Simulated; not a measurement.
## Band gap of rutile PbO₂ at several levels of theory

No measured gap is used here.

```csv
level (code),value (eV),cell (Å³/atom)
LDA+SOC,0.01,13.88
RPBE,0.02,13.88
PBE-D4,0.05,14.47
r²SCAN+SOC,0.03,13.88
PBE0,[?],14.10
```

Fill in the missing entries.


- PBE0, value (eV): 0.56

Computed values are for a static lattice. Levels without +SOC have no spin–orbit coupling; where heavier elements are present it shifts gaps, mostly down, and can invert bands.  All gaps are read on the k mesh of the run alone and can be too large. Those of 0.01 to 0.05 eV are smaller than the smearing width (0.05 eV) or close to it and can't be told from touching or overlapping bands. PBE0 was run on a coarser mesh (6×6×8) than the other levels: hybrids on metals are sensitive to the k mesh and can open a false gap. Values are at the measured cell (atoms relaxed with PBEsol); PBE-D4 at the level's own equilibrium cell; PBE0 at the r²SCAN cell. Cutoffs and k meshes differ between the levels. The program's density-functional and Hartree–Fock values are scalar-relativistic unless marked +SOC, with PAW data made under PBE.
